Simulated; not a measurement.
Atom: antimony atom, Sb, net charge 0, quartet state.

Basis-set convergence of Hartree-Fock and MP2 correlation energies (hartree) with the program. Valence correlation only, unless marked. Open shells are spin-unrestricted. No spin-orbit coupling. Frozen are the shells of the preceding noble gas and the d and f shells that filled before the atom's block. In def2 rows, elements after Kr have scalar-relativistic effective core potentials.

```json
[
 {"basis": "def2-SVP", "functions": "26", "E(HF)": "-239.27335", "E(corr, MP2)": "-0.04589"},
 {"basis": "def2-TZVPP", "functions": "50", "E(HF)": "-239.27727", "E(corr, MP2)": "-0.06036"},
 {"basis": "def2-QZVPP", "functions": "82", "E(HF)": "-239.27798", "E(corr, MP2)": "-0.06607"}
]
```

Extrapolating the two largest sets (X = 3 and 4) as X^-3: E(corr) = (64·(-0.06607) - 27·(-0.06036))/37 = -0.0702 Eh, an estimate of the basis-set limit. The largest set recovers 94.1 % of it, the smallest 65.3 %.
